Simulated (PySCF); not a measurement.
Work out the structure from these simulated measurements.

Formula: C3H8S.

* Rotational structure: rotational constants A, B, C: 24.278, 2.362, 2.268 GHz [PBE0-D3(BJ)/def2-TZVP]
* 1H NMR: chemical shifts (computed TMS as zero) by class: 2.29 (2 H), 1.56 (2 H), 1.54 (1 H), 0.97 (3 H) ppm [GIAO B97-2/pcSseg-2]
* NMR, other nuclei: isotropic shieldings of nuclei other than C and H, by class: 570 (1 S) ppm [GIAO B97-2/pcSseg-2]
* 13C NMR: chemical shifts (computed TMS as zero) by class: 36.1 (1 C), 34.1 (1 C), 17.0 (1 C) ppm [GIAO B97-2/pcSseg-2]
* Dipole: 1.79 D [B97-2/pcSseg-2]

The electronic properties come from PySCF, for the isolated species, density fitting. Levels stand in brackets. Isolated species at its PBE0-D3(BJ)/def2-TZVP geometry (one conformer only). NMR values are class means; diastereotopic atoms form classes of their own.

Task: Give a SMILES that accounts for the data.

Result: Numbering: `[CH3:1][CH2:2][CH2:3][SH:4]`. Its formula, C3H8S, gives 0 degrees of unsaturation, so no ring and no π bond. 3 carbons fall into 3 classes; from least to most shielded: chain CH2 carbon [C2] (36.1 ppm), sp3 carbon bound to sulfur [C3] (34.1 ppm), methyl carbon [C1] (17.0 ppm). Hydrogen classes from least to most shielded: 2 H on an sp3 carbon bound to sulfur, C3 (2.29 ppm, a mean of values up to 0.8 ppm apart in this geometry), 2 H on a chain CH2 carbon, C2 (1.56 ppm), 1 H on a thiol sulfur, S4 (1.54 ppm), 3 H on a methyl carbon, C1 (0.97 ppm). The other shieldings belong to: 570 ppm, thiol sulfur [S4]. By its constants the optimised geometry is an asymmetric top. Structure: `C(C)CS` (C3H8S). Computed isomers that give other values at the same levels: `CC(C)S` (13C chemical shifts (computed TMS as zero) by class: 39.6 (1 C), 32.3 (2 C) ppm). The assignments are read from this structure; whether some other isomer fits the data as well wasn't checked.

The values belong to the conformer `[CH3:1][CH2:2][CH2:3][SH:4]`: C1–C2–C3–S4 -177°, H–S4–C3–C2 -62°.

Wall time of the runs with 12 atoms in the input: B97-2/pcSseg-2 NMR shielding (2 runs), 42 to 52 s each; PBE0-D3(BJ)/def2-TZVP geometry optimisation, 2.4 min. They ran on one thread of Arm Neoverse N1. The times give a sense of scale, and aren't a controlled comparison. The hosts were shared with other jobs, which can slow a run.
